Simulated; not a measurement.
A nudged elastic band was laid between two geometries of AlH3O + H2 (7 atoms, charge 0, multiplicity 1).

These are results of an electronic-structure code, RKS B3LYP-D4/def2-SVP, not measurements.

```
movable images  : 7
climbing image  : yes
spring          : 5.0 eV/Å²
optimiser       : quadratic models (default)
start path      : through a guess of the saddle point
force threshold : 0.05 eV/Å
iteration limit : 60
end points      : relaxed
```

Initial state:

```xyz
7
Properties=species:S:1:pos:R:3
Al -0.052 -0.162 0.197
O -0.070 -0.622 1.846
H -0.855 -0.744 2.387
H 1.372 -0.123 -0.478
H -1.408 0.088 -0.583
H 0.107 2.347 0.540
H 0.145 2.064 1.247
```

Final state:

```xyz
7
Properties=species:S:1:pos:R:3
Al 0.026 0.482 -0.150
O -0.034 0.145 1.864
H -0.826 -0.328 2.161
H 1.358 -0.262 -0.604
H -1.379 -0.218 -0.469
H 0.054 2.081 -0.049
H 0.040 0.947 2.404
```

Q: What changes between the two ends?

A: Bonds broken: H6–H7. Bonds formed: Al1–H6, O2–H7. AlH3O + H2 becomes AlH5O.

Q: What energy profile does the band end with?

A: It converged. The highest image is number 4 of 0 to 8, 21.2 kcal/mol above the first end and 15.1 kcal/mol above the last; the last end lies 6.2 kcal/mol above the first. A vibrational analysis at the climbing image gives one clearly imaginary mode, 1249i cm⁻¹: a first-order saddle point. The orbitals stay closed-shell, which can raise the energy where a bond breaks towards radicals; this wasn't checked here.

```csv
image,path coordinate (Å),energy (kcal/mol),H6–H7 (Å),Al1–H6 (Å),O2–H7 (Å)
0,0.00,0.0,0.76,2.54,2.76
1,0.38,0.4,0.76,2.48,2.42
2,0.76,2.8,0.77,2.26,2.06
3,1.14,11.1,0.82,1.99,1.66
4,1.52,21.2,1.06,1.79,1.25
5,1.86,14.1,1.45,1.67,1.02
6,2.19,9.1,1.86,1.62,0.98
7,2.53,6.8,2.29,1.61,0.97
8,2.87,6.2,2.70,1.60,0.97
```

Q: What is the geometry of the highest image?

A: 
```xyz
7
Properties=species:S:1:pos:R:3
Al 0.011 0.236 0.000
O -0.005 -0.023 1.866
H -0.809 -0.293 2.334
H 1.401 -0.099 -0.667
H -1.402 -0.018 -0.668
H 0.053 1.863 0.741
H -0.011 1.181 1.549
```

Q: What are the harmonic wavenumbers there?

A: 1249i, 421, 460, 577, 598, 743, 778, 795, 1011, 1394, 1709, 1900, 1941, 1966, 3823 cm⁻¹.

The band took 9 iterations and roughly 2.2 core-minutes.

The run took 2.2 min on 1 thread of Arm Neoverse N1, on a shared host, peak memory 0.11 GiB.
